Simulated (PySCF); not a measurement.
Species: C₃H₈N (charge +1).
SMILES with atom numbers: `[CH2:1]=[CH:2][CH2:3][NH3+:4]` (hydrogens: H5, H6 on C1; H7 on C2; H8, H9 on C3; H10, H11, H12 on N4)

Cartesian coordinates in Å at the PBE0-D3(BJ)/def2-SVP level; atoms count from 1:
```
atom  x, y, z in Å
C1     1.8069    0.1212    0.3485
C2     0.5857   -0.2574    0.7304
C3    -0.5304   -0.4866   -0.2315
N4    -1.6192    0.5466   -0.0355
H5     2.0582    0.2918   -0.7036
H6     2.6102    0.2537    1.0773
H7     0.3775   -0.4525    1.7895
H8    -1.0138   -1.4657   -0.0951
H9    -0.2023   -0.3999   -1.2765
H10   -2.4031    0.4206   -0.6896
H11   -1.2465    1.4969   -0.1662
H12   -2.0040    0.5086    0.9179
```

IAO charges (e) from the PBE0/pcSseg-1 density (PySCF), one withheld:

```tsv
atom	bonded to	charge
C1	C2 H5 H6	?
C2	C1 C3 H7	-0.1932
C3	C2 N4 H8 H9	-0.1583
N4	C3 H10 H11 H12	-0.3217
H5	C1	+0.1671
H6	C1	+0.1916
H7	C2	+0.1646
H8	C3	+0.1903
H9	C3	+0.1840
H10	N4	+0.3366
H11	N4	+0.3370
H12	N4	+0.3353
```

(1) What is the charge on C1?

(2) Add each hydrogen's charge to the atom that carries it.

(3) Across which bond do the charges differ most?

(4) Take the bonds between elements whose Pauling electronegativities differ by more than 0.25. In how many does the more electronegative atom carry the lower charge?

(5) How much positive and how much negative charge does this set hold in all?

Results:

(1) The charges add up to the total charge, 1. The others sum to +1.2333, which leaves -0.2333 e for C1 (terminal =CH2 carbon); the computed value is -0.2332, the difference coming from rounding.

(2) C1 +0.1255, C2 -0.0286, C3 +0.2160, N4 +0.6872.

(3) H11–N4: +0.3370 on H11 against -0.3217 on N4, a difference of 0.6587 e (N4–H10 and N4–H12 within 0.003 e of it). The lower charge is on the more electronegative element of the two (Pauling values: N 3.04, H 2.20).

(4) In 9 of 9.

(5) +1.9065 e on 8 atoms and -0.9064 e on 4.

The IAO scheme projects the occupied orbitals on a minimal set of polarised atomic orbitals and counts the electrons in each atom's part of it. Geometry: PBE0-D3(BJ)/def2-SVP, one conformer, isolated ion.

Cost: the PBE0/pcSseg-1 NMR shielding run behind this (12 atoms in its input) needed 7 s of wall time on one thread (processor not recorded).
